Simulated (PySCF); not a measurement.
# C₅H₆S: NMR shifts at several levels of theory, part 2 of 2

PySCF 2.14.0. Atoms count from 0. The steps go on from the part before.

## 6. NMR shieldings: CAM-B3LYP/pcSseg-1

The job: settings as JSON, then the geometry in Å.

```
{"job": {"kind": "nmr", "xc": "CAM-B3LYP", "basis": "pcSseg-1", "pop": false}, "charge": 0, "multiplicity": 1}
C     -0.913534     1.464726     1.174861
C     -0.750676     0.568228     0.372686
C     -0.527450    -0.479154    -0.567478
C     -1.545343    -1.144122    -1.147116
S      1.147669    -0.912800    -0.968879
C      2.125983     0.266157    -0.020406
H     -1.076065     2.255501     1.883479
H     -2.578426    -0.894241    -0.902493
H     -1.358505    -1.943503    -1.868083
H      3.171276     0.022363    -0.256130
H      1.964380     0.152860     1.059845
H      1.921013     1.301636    -0.323433
```

Level: GIAO CAM-B3LYP/pcSseg-1 NMR shielding, non-relativistic, gas phase.

Output:

```text
coarse grid: 10776 points
cycle   1  E = -592.0089427698  dE =  7.580e-01  |g| = 3.282e-01  |ddm| = 3.354e+00
cycle   2  E = -592.0228812160  dE = -1.394e-02  |g| = 2.767e-01  |ddm| = 7.150e-01
cycle   3  E = -592.0384347794  dE = -1.555e-02  |g| = 7.985e-02  |ddm| = 2.669e-01
cycle   4  E = -592.0398068776  dE = -1.372e-03  |g| = 3.522e-02  |ddm| = 9.468e-02
cycle   5  E = -592.0400808729  dE = -2.740e-04  |g| = 1.230e-02  |ddm| = 3.277e-02
cycle   6  E = -592.0401159142  dE = -3.504e-05  |g| = 2.692e-03  |ddm| = 1.257e-02
cycle   7  E = -592.0401179770  dE = -2.063e-06  |g| = 7.785e-04  |ddm| = 3.246e-03
final grid: 100024 points
cycle   8  E = -592.0911180166  dE = -1.822e-05  |g| = 2.739e-03  |ddm| = 2.152e-02
cycle   9  E = -592.0911185362  dE = -5.196e-07  |g| = 2.355e-03  |ddm| = 4.944e-03
cycle  10  E = -592.0911198873  dE = -1.351e-06  |g| = 4.444e-04  |ddm| = 2.276e-03
cycle  11  E = -592.0911199257  dE = -3.837e-08  |g| = 1.782e-04  |ddm| = 4.788e-04
cycle  12  E = -592.0911199323  dE = -6.655e-09  |g| = 6.855e-05  |ddm| = 1.684e-04
cycle  13  E = -592.0911199335  dE = -1.184e-09  |g| = 1.412e-05  |ddm| = 7.427e-05
cycle  14  E = -592.0911199336  dE = -6.276e-11  |g| = 6.416e-06  |ddm| = 2.070e-05
converged SCF energy = -592.0911199336

GIAO shielding tensors (ppm)
atom      isotropic    diamagn.    paramagn.     s11        s22        s33       span
  0 C       90.694     260.211    -169.517     29.020     43.335    199.726    170.706
  1 C      101.122     255.988    -154.865     -2.002      0.957    304.412    306.413
  2 C       40.666     261.074    -220.408    -73.016     61.421    133.593    206.609
  3 C       53.273     248.908    -195.634    -74.266     81.498    152.589    226.854
  4 S      460.831    1055.819    -594.988    252.208    401.806    728.480    476.272
  5 C      163.771     248.811     -85.039    149.140    164.017    178.157     29.016
  6 H       28.091      32.899      -4.808     23.940     24.658     35.675     11.736
  7 H       25.461      29.051      -3.590     21.076     24.212     31.094     10.018
  8 H       25.724      29.125      -3.401     22.078     24.215     30.880      8.802
  9 H       29.644      27.696       1.948     24.865     26.606     37.459     12.594
 10 H       28.911      29.988      -1.077     24.568     26.998     35.167     10.599
 11 H       28.953      29.713      -0.760     24.629     26.914     35.315     10.685
```

It took 15 s on 1 thread, shared host.

In short: δ C2 141.8, C3 129.2, C0 91.8, C1 81.3, H7 5.87, H8 5.60 ppm.

## 7. Shielding tensors: wB97X-D/pcSseg-1

The job, as its differences from that of step 6:

```diff
@@ -1,2 +1,2 @@
-{"job": {"kind": "nmr", "xc": "CAM-B3LYP", "basis": "pcSseg-1", "pop": false}, "charge": 0, "multiplicity": 1}
+{"job": {"kind": "nmr", "xc": "wB97X-D", "basis": "pcSseg-1", "pop": false}, "charge": 0, "multiplicity": 1}
 C     -0.913534     1.464726     1.174861
```

With the program's defaults for keys left out, this is: GIAO wB97X-D/pcSseg-1 NMR shielding, non-relativistic, gas phase.

Output:

```text
coarse grid: 10776 points
cycle   1  E = -592.0426182229  dE =  7.901e-01  |g| = 3.260e-01  |ddm| = 3.347e+00
cycle   2  E = -592.0608425123  dE = -1.822e-02  |g| = 2.512e-01  |ddm| = 6.690e-01
cycle   3  E = -592.0736987512  dE = -1.286e-02  |g| = 7.080e-02  |ddm| = 2.608e-01
cycle   4  E = -592.0747850674  dE = -1.086e-03  |g| = 3.305e-02  |ddm| = 8.907e-02
cycle   5  E = -592.0750422111  dE = -2.571e-04  |g| = 9.584e-03  |ddm| = 3.090e-02
cycle   6  E = -592.0750645279  dE = -2.232e-05  |g| = 2.272e-03  |ddm| = 1.212e-02
cycle   7  E = -592.0750662475  dE = -1.720e-06  |g| = 7.524e-04  |ddm| = 3.589e-03
final grid: 100024 points
cycle   8  E = -592.1182628519  dE = -1.166e-04  |g| = 3.705e-03  |ddm| = 7.007e-02
cycle   9  E = -592.1182648548  dE = -2.003e-06  |g| = 2.112e-03  |ddm| = 7.458e-03
cycle  10  E = -592.1182657150  dE = -8.603e-07  |g| = 5.281e-04  |ddm| = 2.070e-03
cycle  11  E = -592.1182657923  dE = -7.732e-08  |g| = 1.958e-04  |ddm| = 7.594e-04
cycle  12  E = -592.1182658007  dE = -8.335e-09  |g| = 8.732e-05  |ddm| = 2.351e-04
cycle  13  E = -592.1182658026  dE = -1.888e-09  |g| = 2.099e-05  |ddm| = 9.448e-05
cycle  14  E = -592.1182658027  dE = -1.223e-10  |g| = 8.904e-06  |ddm| = 3.676e-05
converged SCF energy = -592.1182658027

GIAO shielding tensors (ppm)
atom      isotropic    diamagn.    paramagn.     s11        s22        s33       span
  0 C       93.106     260.497    -167.391     31.977     46.258    201.083    169.106
  1 C      104.160     255.645    -151.485      3.026      6.264    303.191    300.164
  2 C       46.317     261.274    -214.957    -63.642     67.142    135.450    199.092
  3 C       56.241     249.679    -193.438    -68.474     82.973    154.224    222.698
  4 S      474.786    1055.770    -580.984    271.435    411.261    741.663    470.228
  5 C      165.611     249.695     -84.084    151.549    165.503    179.781     28.232
  6 H       28.082      32.908      -4.826     23.890     24.607     35.751     11.861
  7 H       25.457      29.053      -3.596     21.041     24.232     31.097     10.056
  8 H       25.698      29.205      -3.508     22.004     24.221     30.867      8.863
  9 H       29.666      27.690       1.975     24.838     26.553     37.606     12.768
 10 H       28.975      29.992      -1.017     24.610     27.022     35.294     10.684
 11 H       29.016      29.717      -0.701     24.670     26.937     35.440     10.770
```

It took 15 s on 1 thread, shared host.

Key values: δ C2 138.2, C3 128.3, C0 91.4, C1 80.4, H7 5.92, H8 5.68 ppm.

## 8. NMR shieldings: LC-wPBE/pcSseg-1

The job, as its differences from that of step 7:

```diff
@@ -1,2 +1,2 @@
-{"job": {"kind": "nmr", "xc": "wB97X-D", "basis": "pcSseg-1", "pop": false}, "charge": 0, "multiplicity": 1}
+{"job": {"kind": "nmr", "xc": "LC-wPBE", "basis": "pcSseg-1", "pop": false}, "charge": 0, "multiplicity": 1}
 C     -0.913534     1.464726     1.174861
```

With the program's defaults for keys left out, this is: GIAO LC-wPBE/pcSseg-1 NMR shielding, non-relativistic, gas phase.

Output:

```text
coarse grid: 10776 points
cycle   1  E = -591.8412601685  dE =  8.741e-01  |g| = 3.509e-01  |ddm| = 3.323e+00
cycle   2  E = -591.8675293531  dE = -2.627e-02  |g| = 2.530e-01  |ddm| = 7.155e-01
cycle   3  E = -591.8806683095  dE = -1.314e-02  |g| = 7.108e-02  |ddm| = 2.736e-01
cycle   4  E = -591.8818511400  dE = -1.183e-03  |g| = 3.456e-02  |ddm| = 1.092e-01
cycle   5  E = -591.8821439815  dE = -2.928e-04  |g| = 8.347e-03  |ddm| = 3.583e-02
cycle   6  E = -591.8821646150  dE = -2.063e-05  |g| = 2.332e-03  |ddm| = 1.583e-02
cycle   7  E = -591.8821670780  dE = -2.463e-06  |g| = 1.035e-03  |ddm| = 4.837e-03
final grid: 100024 points
cycle   8  E = -591.9337542114  dE = -3.842e-05  |g| = 6.156e-03  |ddm| = 6.858e-02
cycle   9  E = -591.9337569253  dE = -2.714e-06  |g| = 3.746e-03  |ddm| = 8.947e-03
cycle  10  E = -591.9337593074  dE = -2.382e-06  |g| = 4.473e-04  |ddm| = 3.507e-03
cycle  11  E = -591.9337592771  dE =  3.034e-08  |g| = 2.745e-04  |ddm| = 6.300e-04
cycle  12  E = -591.9337593111  dE = -3.400e-08  |g| = 7.786e-05  |ddm| = 2.856e-04
cycle  13  E = -591.9337593134  dE = -2.346e-09  |g| = 1.818e-05  |ddm| = 1.478e-04
cycle  14  E = -591.9337593137  dE = -2.964e-10  |g| = 1.014e-05  |ddm| = 6.331e-05
converged SCF energy = -591.9337593137

GIAO shielding tensors (ppm)
atom      isotropic    diamagn.    paramagn.     s11        s22        s33       span
  0 C       92.508     259.190    -166.682     30.006     43.650    203.868    173.862
  1 C      106.029     256.663    -150.633      2.396      7.183    308.509    306.112
  2 C       47.911     260.742    -212.831    -71.036     71.942    142.827    213.863
  3 C       54.927     249.602    -194.675    -76.111     80.719    160.175    236.286
  4 S      497.062    1055.493    -558.430    290.793    430.986    769.408    478.615
  5 C      171.425     249.787     -78.361    157.725    172.360    184.192     26.467
  6 H       28.066      32.733      -4.667     23.767     24.508     35.924     12.158
  7 H       25.302      28.960      -3.658     20.768     24.094     31.045     10.277
  8 H       25.511      29.126      -3.615     21.643     24.010     30.880      9.237
  9 H       29.668      27.648       2.020     24.633     26.437     37.934     13.301
 10 H       28.992      29.824      -0.832     24.448     27.055     35.474     11.027
 11 H       29.036      29.567      -0.531     24.512     26.975     35.620     11.108
```

Run time: 21 s. Hardware: 1 thread, shared host.

Key values: δ C2 140.7, C3 133.6, C0 96.1, C1 82.5, H7 6.02, H8 5.82 ppm.

## 9. Comparing the runs: NMR shifts

Shifts (ppm) of some atoms, chosen among heavy atoms and hydrogens apart, with basis size and wall time:

| run | C2 | C3 | C0 | C1 | H7 | H8 | S4 | functions | time |
| --- | --- | --- | --- | --- | --- | --- | --- | --- | --- |
| WP04/pcSseg-1 | 138.5 | 125.3 | 84.8 | 75.9 | 5.59 | 5.33 | 66 | 139 | 11 s |
| B97-2/pcSseg-1 | 134.1 | 123.3 | 88.0 | 78.9 | 5.86 | 5.57 | 31 | 139 | 11 s |
| BHandHLYP/pcSseg-1 | 139.9 | 129.4 | 91.9 | 78.5 | 5.92 | 5.62 | 10 | 139 | 10 s |
| CAM-B3LYP/pcSseg-1 | 141.8 | 129.2 | 91.8 | 81.3 | 5.87 | 5.60 | 26 | 139 | 15 s |
| wB97X-D/pcSseg-1 | 138.2 | 128.3 | 91.4 | 80.4 | 5.92 | 5.68 | 19 | 139 | 15 s |
| LC-wPBE/pcSseg-1 | 140.7 | 133.6 | 96.1 | 82.5 | 6.02 | 5.82 | -4 | 139 | 21 s |

## 10. Summary of results

What follows sums up all 2 parts.

| quantity | value |
| --- | --- |
| rotational constants (main isotopes) | 3.75, 2.74, 1.60 GHz |
| ¹³C shifts against TMS (WP04/pcSseg-1) | 138.5, 125.3, 84.8, 75.9, 22.4 ppm |
| ¹H shifts against TMS (WP04/pcSseg-1, means over atoms taken as alike) | 5.59, 5.33, 3.12, 2.18 ppm |
| ³³S shifts against CS2 (WP04/pcSseg-1) | 66 ppm |
| range of the shift of S4 | -4 to 66 ppm |

**Reading.** Single values in the summary come from the first run of each kind that ended normally (WP04/pcSseg-1), which need not be the best level. The optimisation took 4 steps and gained 0.061 eV; among the close pairs (by a distance rule), C0–H6 changed most, from 1.049 to 1.074 Å. No frequency check was run at this level, so the end point may be a saddle. C2 (fully substituted alkene carbon) lies farthest downfield among carbon, at 138.5 ppm; an sp2 carbon of a C=C bond. At WP04/pcSseg-1: The largest span, 462 ppm, is at S4, where the paramagnetic term is -663 ppm. Across the 6 runs the shift of S4 moves most, between -4 (LC-wPBE/pcSseg-1) and 66 ppm (WP04/pcSseg-1).
